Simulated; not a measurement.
Born–Oppenheimer molecular dynamics of CH$_{2}$NaO (5 atoms, charge 0, multiplicity 2). It starts from a relaxed structure.

The calculation used an electronic-structure code, UKS r2SCANh/def2-SVPD.

```json
{
 "ensemble": "NVT, Langevin thermostat",
 "time step": "1 fs",
 "steps asked": "150",
 "set temperature": "500 K",
 "friction": "0.5 /fs",
 "seed": "10005"
}
```

First frame:

```xyz
5
Properties=species:S:1:pos:R:3
O -0.143 -0.211 0.691
C 0.163 0.150 -0.698
Na -0.850 1.869 0.248
H 0.155 -1.095 0.922
H 0.675 -0.713 -1.163
```

(1) What does the run give?

(2) What happens to the structure?

(3) How do temperature and energy run in time?

Answers

(1) All steps were run.

| Item | Value |
| --- | --- |
| steps done | 150 |
| time covered | 150 fs |
| mean temperature over the second half | 533 K |
| spread of the potential energy over the second half | 9.4 meV per atom |
| mean potential energy of the second half above the start | 23.4 meV per atom |

A run of 0.15 ps of so small a system gives no equilibrium averages. The friction is so strong that the motion is overdamped, so the time scale means little.

(2) The same pairs are bonded in the first frame and the last. Pairs count as bonded within 1.25 times the sum of covalent radii (0.12 Å more for H–H). Another seed would give other details.

(3) 
```
time (fs)  T (K)  potential energy less start (eV)
        0    400                             0.000
        5    636                             0.084
       10    213                             0.109
       15    553                             0.107
       20    605                             0.132
       25    577                             0.089
       30    399                             0.121
       35    555                             0.141
       40    409                             0.311
       45    412                             0.345
       50    493                             0.189
       55    161                             0.180
       60    473                             0.159
       65    412                             0.150
       70    279                             0.093
       75    325                             0.141
       80    461                             0.175
       85    622                             0.117
       90    366                             0.116
       95    308                             0.178
      100    726                             0.150
      105    380                             0.115
      110    558                             0.067
      115    334                             0.071
      120    781                             0.083
      125    553                             0.131
      130    572                             0.134
      135   1066                             0.167
      140    344                             0.040
      145    407                             0.096
      150    334                             0.092
```

Time of the run: 14 min on 2 threads of Arm Neoverse N1 (shared host), peak memory 0.26 GiB.
